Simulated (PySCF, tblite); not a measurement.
Species: C5H11N.
Structure used (GFN2-xTB), in Å, numbered top down from 1:
```xyz
17
C5H11N angstrom
C      1.9763    0.2397   -0.0010
C      0.5715   -0.1703   -0.4009
C      0.0759   -1.5539    0.0497
C     -1.1848   -0.8355    0.5404
N     -0.4889    0.4445    0.4077
C     -1.2106    1.5588   -0.1400
H      2.7069   -0.3870   -0.5078
H      2.1595    1.2778   -0.2682
H      2.0982    0.1323    1.0734
H      0.4250   -0.0147   -1.4815
H      0.6734   -1.9698    0.8563
H     -0.0629   -2.2991   -0.7291
H     -2.0346   -0.9468   -0.1462
H     -1.5162   -1.0427    1.5598
H     -2.0050    1.8394    0.5514
H     -0.5287    2.4013   -0.2514
H     -1.6619    1.3381   -1.1227
```

Level of theory: PBE0/pcSseg-1 in PySCF (dipole) on a GFN2-xTB geometry, gas phase.

Take the most abundant isotopes and a rigid rotor. The values belong to one conformer with, in the numbering `[CH3:1][C@H:2]1[CH2:3][CH2:4][N:5]1[CH3:6]`, C1–C2–C3–C4 131°, C2–C3–C4–N5 -14°, C3–C4–N5–C6 139°, C1–C2–N5–C4 -135°.

What are A, B and C (MHz)?

Ia = 104.42, Ib = 140.08, Ic = 216.04 u·Å²; 505379 MHz·u·Å²/I gives A = 4840, B = 3608, C = 2339 MHz.

What kind of rotor is it?

An asymmetric top: κ = (2 × 3608 − 4840 − 2339)/(4840 − 2339) = 0.01.

Is it planar, by Δ = Ic − Ia − Ib?

Not planar: Δ = Ic − Ia − Ib = -28.46 u·Å². For a rigid frame Δ = −2 Σ m c², so Σ m c² = 14.23 u·Å² lies off the ab plane: 8.82 from hydrogen and 5.41 from heavier atoms. The atom farthest from that plane is 1.46 Å away.

Where do the levels up to J = 2 lie, in MHz?

Above 0(0,0):
J = 1: 1(0,1) 5947, 1(1,1) 7179, 1(1,0) 8448
J = 2: 2(0,2) 17243, 2(1,2) 17805, 2(1,1) 21611, 2(2,1) 25307, 2(2,0) 25905
The levels of one J sum to (2J + 1)J(J + 1)(A + B + C)/3.

Predict some low-J microwave lines.

The dipole components are |μa| = 0.04 D, |μb| = 0.26 D, |μc| = 0.78 D. The squared components, which scale the intensities, stand as 0.00 : 0.11 : 1.00 (a : b : c). Some lines, for components of 0.1 D or more:

| type | branch | J(Ka,Kc) | MHz | lower level (cm⁻¹) |
| --- | --- | --- | --- | --- |
| b | Q | 3(2,1) ← 3(1,2) | 4749 | 1.362 |
| b | Q | 4(2,2) ← 4(1,3) | 6687 | 2.180 |
| c | Q | 3(3,1) ← 3(2,1) | 7210 | 1.521 |
| c | R | 1(1,0) ← 0(0,0) | 8448 | 0.000 |
| c | Q | 5(4,2) ← 5(3,2) | 9392 | 3.718 |
| b | Q | 3(2,2) ← 3(1,3) | 9721 | 1.115 |
| b | Q | 5(4,1) ← 5(3,2) | 9838 | 3.718 |
| b | R | 2(0,2) ← 1(1,1) | 10064 | 0.239 |
| b | Q | 5(2,3) ← 5(1,4) | 10137 | 3.152 |
| b | Q | 4(1,3) ← 4(0,4) | 11542 | 1.795 |
| b | Q | 4(4,1) ← 4(3,2) | 12424 | 2.582 |
| b | Q | 5(3,3) ← 5(2,4) | 13044 | 3.165 |
| c | R | 2(2,1) ← 1(1,1) | 18127 | 0.239 |
| b | R | 4(1,3) ← 3(2,2) | 22210 | 1.439 |
| c | R | 3(1,2) ← 2(0,2) | 23594 | 0.575 |
| b | R | 5(0,5) ← 4(1,4) | 25149 | 1.797 |
| b | R | 5(1,5) ← 4(0,4) | 25209 | 1.795 |
| b | R | 5(2,3) ← 4(3,2) | 27226 | 2.582 |
| c | R | 3(3,1) ← 2(2,1) | 27490 | 0.844 |
| b | R | 3(3,0) ← 2(2,1) | 27691 | 0.844 |
| b | R | 4(3,2) ← 3(2,1) | 31814 | 1.521 |
| c | R | 4(2,3) ← 3(1,3) | 33018 | 1.115 |
| c | R | 4(3,2) ← 3(2,2) | 34251 | 1.439 |
| c | R | 5(3,2) ← 4(2,2) | 39427 | 2.403 |
| c | R | 5(2,4) ← 4(1,4) | 41013 | 1.797 |
| c | R | 5(4,1) ← 4(3,1) | 42719 | 2.622 |
| b | R | 5(3,2) ← 4(2,3) | 45028 | 2.216 |
| c | R | 5(5,1) ← 4(4,1) | 46659 | 2.996 |

Estimate the classical rotational partition function at 50 K, 298.15 K and 500 K.

Point group C1, symmetry number σ = 1; q = (√π/σ)·√((kT/h)³/(ABC)), k/h = 20836.6 MHz/K: 9330 at 50 K, 136000 at 298.15 K, 295000 at 500 K.

Its GFN2-xTB frequencies are all real (lowest 114 cm⁻¹). Zero-point vibration and centrifugal distortion are left out. A rigid rotor knows nothing of internal rotation, which can split or shift real lines. Quadrupole hyperfine structure (14N) is left out.

Run time: one of the runs behind this, the PBE0/pcSseg-1 NMR shielding run (17 atoms in its input), took 17 s of wall time on one thread (processor not recorded).
